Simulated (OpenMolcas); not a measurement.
# CCSD(T)/6-311++G(3df,3pd) (Cholesky decomposition) run of NClO (nitrosyl chloride)

Aim: the energy change on altering one bond length of NClO (nitrosyl chloride) at CCSD(T)/6-311++G(3df,3pd) (Cholesky decomposition), from 2 runs. 

The results are computed with OpenMolcas 26.06.

2 further runs of the same task are left out: 1 for a known fault of the program, 1 that didn't finish.

## 1. The molecule

The species is NClO (3 atoms), meant as a singlet with charge 0. SMILES: `O=NCl`. The coordinates come from a PBE0-D4/def2-TZVP relaxation.

Bond lengths: O1–N2 1.127 Å, N2–Cl3 1.944 Å. Angles: O1–N2–Cl3 113.9°.

## 2. The energy at CCSD(T)/6-311++G(3df,3pd) (Cholesky decomposition)

Contents of job.input:

```
&gateway
  baslib=$CurrDir
  coord
  3
  angstrom
  O        1.000080      -0.338330       0.513880
  N        0.052050      -0.599550      -0.035840
  Cl      -1.052130       0.937900      -0.478040
  basis=6-311ppG3df3pd
  group=NoSym

&seward
  high

&scf
  prorbitals=1 1

&chcc
  frozen=7

&cht3
  frozen=7
```

The basis set 6-311++G(3df,3pd) is read from a file made from the Basis Set Exchange's data (not shown).

Command:

```
export MOLCAS_MEM=1860
pymolcas job.input > job.log
```

The log of the run:

```text
--- Start Module: gateway ---
[...]
--- Stop Module: gateway /rc=_RC_ALL_IS_WELL_ ---
[...]
      Basis functions          125
[...]
       Convergence after  13 Iterations
[...]
::    Total SCF energy                               -588.7604043248
[...]
      Total spin, S                                     0.0000000000
[...]
      Total electronic charge=   32.000000
      Total            charge=   -0.000000
[...]
      Dipole Moment (debye):
      Origin of the operator (angstrom)=   -0.3089    0.2923   -0.1385
                   X=  1.2259E+00               Y= -1.3474E+00               Z=  5.2962E-01           Total=  1.8970E+00
      Quadrupole Moment (debye*angstrom):
[...]
--- Start Module: chcc ---
[...]
--- Stop Module: chcc /rc=_RC_ALL_IS_WELL_ ---
[...]
--- Start Module: cht3 ---
[...]
--- Stop Module: cht3 /rc=_RC_ALL_IS_WELL_ ---
[...]
```

Wall time 11 min (1 thread of Arm Neoverse V1, shared host); peak memory 0.34 GiB.

## 3. The distorted shape

Contents of job.inp:

```
&GATEWAY
  BASLIB=$CurrDir
  COORD
  3
  angstrom
  O        0.889688      -0.184621       0.469670
  N       -0.058342      -0.445841      -0.080050
  Cl      -1.052130       0.937900      -0.478040
  BASIS=6-311ppG3df3pd
  GROUP=NoSym

&SEWARD
  HIGH

&SCF
  PRORBITALS=1 1

&CHCC
  FROZEN=7

&CHT3
  FROZEN=7
```

The basis set 6-311++G(3df,3pd) is read from a file made from the Basis Set Exchange's data (not shown).

Command:

```
export MOLCAS_MEM=1860
pymolcas job.inp > job.log
```

The log of the run:

```text
--- Start Module: gateway ---
[...]
--- Stop Module: gateway /rc=_RC_ALL_IS_WELL_ ---
[...]
      Basis functions          125
[...]
       Convergence after  13 Iterations
[...]
::    Total SCF energy                               -588.7595380478
[...]
      Total spin, S                                     0.0000000000
[...]
      Total electronic charge=   32.000000
      Total            charge=   -0.000000
[...]
      Dipole Moment (debye):
      Origin of the operator (angstrom)=   -0.3598    0.3633   -0.1589
                   X=  1.6655E-01               Y= -2.9050E-01               Z=  6.0395E-02           Total=  3.4026E-01
      Quadrupole Moment (debye*angstrom):
[...]
--- Start Module: chcc ---
[...]
--- Stop Module: chcc /rc=_RC_ALL_IS_WELL_ ---
[...]
--- Start Module: cht3 ---
[...]
--- Stop Module: cht3 /rc=_RC_ALL_IS_WELL_ ---
[...]
```

Run time: 7.7 min. Hardware: 1 thread of Arm Neoverse V1, shared host; peak memory 0.34 GiB.

## 4. What came out

Level: CCSD(T)/6-311++G(3df,3pd) (Cholesky decomposition), 7 core orbitals frozen.

| quantity | value |
| --- | --- |
| first shape: total energy | -589.43575 Eh |
| first shape: dipole moment (mean-field density) | 1.90 D |
| first shape: HOMO energy (Hartree–Fock orbitals) | -11.73 eV |
| first shape: LUMO energy (Hartree–Fock orbitals) | 1.05 eV |
| first shape: HOMO–LUMO gap (Hartree–Fock orbitals) | 12.78 eV |
| first shape: correlation energy (7 core orbitals frozen) | -675.3 mEh |
| first shape: (T) correction | -36.00 mEh |
| distorted shape: total energy | -589.42572 Eh |
| distorted shape: dipole moment (mean-field density) | 0.34 D |
| distorted shape: HOMO energy (Hartree–Fock orbitals) | -11.93 eV |
| distorted shape: LUMO energy (Hartree–Fock orbitals) | 1.63 eV |
| distorted shape: HOMO–LUMO gap (Hartree–Fock orbitals) | 13.55 eV |
| distorted shape: correlation energy (7 core orbitals frozen) | -666.2 mEh |
| distorted shape: (T) correction | -33.02 mEh |
| energy change with the N2–Cl3 bond shortened from 1.944 to 1.749 Å | 0.273 eV |

With the N2–Cl3 bond shortened from 1.944 to 1.749 Å the energy rises by 0.27 eV (26.3 kJ/mol). The first shape isn't relaxed at this level, so the change isn't measured from a minimum. The triples (first shape) make up 5.3 % of the correlation energy. The triples (distorted shape) make up 5.0 % of the correlation energy.
